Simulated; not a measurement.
in.yaml

```yaml
crystal:
  periodic: [false, false, false]
  atoms:
    - {symbol: Al, position_ang: [0.000000, -0.104664, 0.617425]}
    - {symbol: N, position_ang: [0.000000, 0.107524, -1.289743]}
    - {symbol: H, position_ang: [0.000000, 1.307572, 1.394905]}
basis:
  gaussian: {orbitals: def2-TZVPP, fitting: {mean_field: def2-universal-jkfit}}
magnetization: {spin_polarized: false, initial_magnetization: 3}
correlation: {method: fci, electrons: all}
```

```sh
$ dft run in.yaml --threads 1 --pin off --events-out ev --progress --plain --max-ram 2393MiB
```

Question: What does the program do with this input?

Answer: Out of memory. The input was made wrong on purpose (too large for memory), so the run isn't a sound calculation of what was asked.
```
223 factors; integrals over basis functions are off by at most 1.2e0 eV
mean field evaluation 1: about -8077.0628 eV, gradient 1.1e1 eV
mean field evaluation 2: about -8078.0695 eV, gradient 4.1e0 eV
mean field evaluation 4: about -8078.3022 eV, gradient 6.5e-1 eV
mean field evaluation 8: about -8078.3282 eV, gradient 9.7e-5 eV
mean field evaluation 16: about -8077.2344 eV, gradient 1.1e0 eV
mean field evaluation 32: about -8078.3202 eV, gradient 6.8e-1 eV
mean field -8078.32817699 eV, -296.8730848170 hartree, gradient 2.4e-6 eV, S^2 3.750000; 9 other end points of the search recorded, 0 dependent functions left out
mean field evaluation 64: about -8078.5295 eV, gradient 6.1e-1 eV
reference -8078.32817699 eV, -296.8730848170 hartree; 12, 9 occupied and 75, 78 virtual orbitals, 223 factors
Error: with its determinants' occupation strings, the run needs 5831346.12 GiB of memory, and 2.33 GiB are given
refused for memory
```

Run time: the calculation behind this (3 atoms in its input) lasted 2.3 s of wall time on one thread of Arm Neoverse V1. The host was shared with other jobs. The program was a development build.
